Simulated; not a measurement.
Input (RI-MP2/cc-pVQZ): A basis named .json is the Basis Set Exchange file of that set.

Input:
```yaml
crystal:
  periodic: [false, false, false]
  atoms:
    - {symbol: C, position_ang: [1.37760322, 0.01843291, 0.01132496]}
    - {symbol: C, position_ang: [0.10270912, 0.44661529, -0.00225393]}
    - {symbol: H, position_ang: [2.05690146, 0.90275969, 0.01081884]}
    - {symbol: H, position_ang: [-0.21628020, 1.51104003, -0.01231293]}
    - {symbol: C, position_ang: [-1.08779556, -0.49380738, -0.00560757]}
    - {symbol: H, position_ang: [-0.72120087, -1.52504187, 0.00461626]}
    - {symbol: H, position_ang: [-1.74458285, -0.35197269, 0.86878207]}
    - {symbol: H, position_ang: [-1.72993823, -0.36423013, -0.89268502]}
basis:
  gaussian:
    orbitals: cc-pVQZ
    fitting: {mean_field: def2-universal-jkfit, correlation: cc-pVQZ-RIFIT.json}
total_charge: -1
magnetization: {spin_polarized: false}
correlation: {method: mp2, electrons: outside_noble_gas}
```

Output:

```
WARN dft: RAYON_NUM_THREADS=4 ignored (pool sized by the plan → 4); use --threads N
Functional definition: HF
integrals: 0.31 GiB planned
315 factors; integrals over basis functions are off by at most 4.2e0 eV
mean field: 0.76 GiB planned
mean field evaluation 1: about -3166.3968 eV, gradient 2.5e1 eV
mean field evaluation 2: about -3168.1459 eV, gradient 1.3e1 eV
mean field evaluation 4: about -3168.6418 eV, gradient 9.0e-1 eV
mean field evaluation 8: about -3168.6488 eV, gradient 1.6e-6 eV
mean field -3168.64878704 eV, -116.4456951364 hartree, gradient 1.6e-6 eV, S^2 0.000000; 0 other end points of the search recorded, 0 dependent functions left out
3 core orbitals not correlated
671 factors; their error is unknown
reference -3168.64878704 eV, -116.4456951364 hartree; 9, 9 occupied and 303, 303 virtual orbitals, 671 factors
second order -15.03667170 eV of doubles, -0.00000000 eV of singles
Total energy: -3183.68545874 eV, -116.9982826291 hartree
```
